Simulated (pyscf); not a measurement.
Thermochemistry of product channels of H₃C–B(CH₃)–CH₃ + H atom (H•) on the doublet surface, in kcal/mol, from ωB97M-D3(BJ)/def2-TZVP energies (ideal gas, 1 atm, RRHO with modes under 100 cm⁻¹ raised to 100, one conformer, R ln 2 for chiral ones without a mode under 150 cm⁻¹). PySCF, gas phase, ωB97X-D3(BJ)/def2-SVP geometries.

```
products                           ΔE  ΔH(298 K)  ΔG(600 K)  ΔG(900 K)
-------------------------------  ----  ---------  ---------  ---------
•H₂C–B(CH₃)–CH₃ + hydrogen (H₂)  -6.2       -7.4       -8.6       -9.3
methyl (CH₃•) + H₃C–BH–CH₃       -0.4       +0.3       -4.6       -6.5
methane (CH₄) + [H₃C–B–CH₃]•     -3.2       +0.1       -3.5       -4.3
```

The trimethylborane geometry keeps a small imaginary mode (29i cm⁻¹), so it is not quite a minimum, and its symmetry number was taken as 1. With the threefold symmetry of the ideal molecule, ΔG would be more negative by the same amount in every row.

These are energies of the channels, which say nothing of barriers.
